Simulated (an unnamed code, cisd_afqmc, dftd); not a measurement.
Species: CH3NO, charge 0, singlet. CH3NO (SMILES NC=O).
B3LYP-D3(BJ)/def2-TZVP minimum from the unnamed code:
```
C
O 1 1.2093
N 1 1.3564 2 124.95
H 3 1.0045 1 121.30 2 180.00
H 3 1.0072 4 119.31 1 180.00
H 1 1.1056 2 122.73 3 180.00
```
Charge 0, spin multiplicity 1.

Wanted: enthalpy of formation at 298 K (by atomisation, with harmonic B3LYP-D3(BJ) thermal terms and the atoms' measured values of the G2/97 table; no spin-orbit terms), in kcal/mol. Open shells are spin-unrestricted; no spin-orbit coupling. Cores are frozen in correlated methods. Rows without X2C or -DK are non-relativistic. AFQMC is phaseless with a CISD trial state; ± is one standard error, without the phaseless bias. Outlying blocks are dropped, and bars are widened where a walk drifts. Over all cases where full CI ran beside it in this data, AFQMC minus full CI had a median of +0.1 mEh and passed +0.4 mEh in a tenth of the cases. CBS(X,Y): correlation extrapolated as X^-3, Hartree-Fock from the larger set (Q,5: extrapolated as (X+1)exp(-9√X)). A bracket is a step between two methods taken in the basis named. Functionals run without relativity, which enters their misses. Double hybrids freeze cores in their MP2 part. 'core' is core correlation in cc-pwCVTZ, 'X2C' scalar relativity in cc-pVTZ-DK, both at CCSD(T). Where a partner has so few electrons that a lower coupled-cluster level is exact, that level stands in.

Measured: -46.3 kcal/mol, -193.9 kJ/mol (CRC Handbook, as tabulated in the package chemicals); atomic spin-orbit terms, which the calculations lack, would raise the computed values.

```csv
level,program,enthalpy of formation at 298 K (kcal/mol),error against that value
HF/cc-pVDZ,unnamed code,158.1,204.4
HF/cc-pV5Z,unnamed code,145.0,191.3
PBE0-D3(BJ)/def2-TZVPD,unnamed code + dftd3,-48.1,-1.8
B2GP-PLYP-D3(BJ)/def2-TZVPD,unnamed code + dftd3,-38.1,8.2
"MP2/CBS(cc-pVTZ,cc-pVQZ)",unnamed code,-59.3,-13.0
CCSD(T)/cc-pV5Z,unnamed code,-40.2,6.1
"CCSD(T)/CBS(cc-pVTZ,cc-pVQZ) + core + X2C",unnamed code,-45.2,1.1
CCSDT(Q)/cc-pVDZ,unnamed code,8.4,54.7
AFQMC/CISD/cc-pVDZ,cisd_afqmc,8.2 ± 0.2,54.5
AFQMC/CISD/cc-pVTZ,cisd_afqmc,-25.7 ± 0.4,20.6
"CCSD(T)/CBS(cc-pVQZ,cc-pV5Z) + [AFQMC/CISD - CCSD(T)]/cc-pVTZ + core + X2C",unnamed code + cisd_afqmc,-45.7 ± 0.4,0.6
"CCSD(T)/CBS(cc-pVQZ,cc-pV5Z) + [CCSDT(Q) - CCSD(T)]/cc-pVDZ + core + X2C",unnamed code,-46.1,0.2
```
